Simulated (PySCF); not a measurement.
Task: What does the PBE0-D3(BJ)/def2-SVP structure of `CC(C)[N+](=O)[O-]` look like in three dimensions?

Result: 
```xyz
13
C3H7NO2 angstrom
C     -0.9877   -0.9516   -0.0550
C     -0.2132    0.2994   -0.4215
C      1.2880    0.0905   -0.4754
N     -0.5077    1.3636    0.6103
O     -1.0226    2.3854    0.2230
O     -0.2029    1.1143    1.7538
H     -0.6609   -1.3279    0.9246
H     -2.0688   -0.7546   -0.0159
H     -0.8077   -1.7295   -0.8106
H     -0.5854    0.7370   -1.3566
H      1.5269   -0.6620   -1.2403
H      1.6582   -0.2641    0.4970
H      1.8109    1.0223   -0.7354
```

Orientation and origin are arbitrary. Atoms count from 1 in this order. N4 (nitro nitrogen) is planar (angles 125.8°, 117.4° and 116.8°, sum 360.0°, 0.00 Å off the plane of its three neighbours). Of the pairs four or more bonds apart, O6···H7 is among the closest relative to their van der Waals radii: 2.62 Å, 96 % of the sum of Bondi's values.

Bonds between heavy atoms (Å): C1–C2 1.516, C2–C3 1.517, C2–N4 1.511, N4=O5 1.208, N4–O6 1.209.

Method: PySCF, PBE0-D3(BJ)/def2-SVP geometry optimisation, gas phase.

Point group: Cs (tolerance 0.08 Å). No frequency check. The numbers are those of one conformer (C1–C2–N4–O5 -119°).

Run time: the PBE0-D3(BJ)/def2-SVP geometry optimisation behind this (13 atoms in its input) took 23 s of wall time on one thread of Arm Neoverse V1, with a peak memory of 0.51 GiB. The host was shared, so the time is rough.
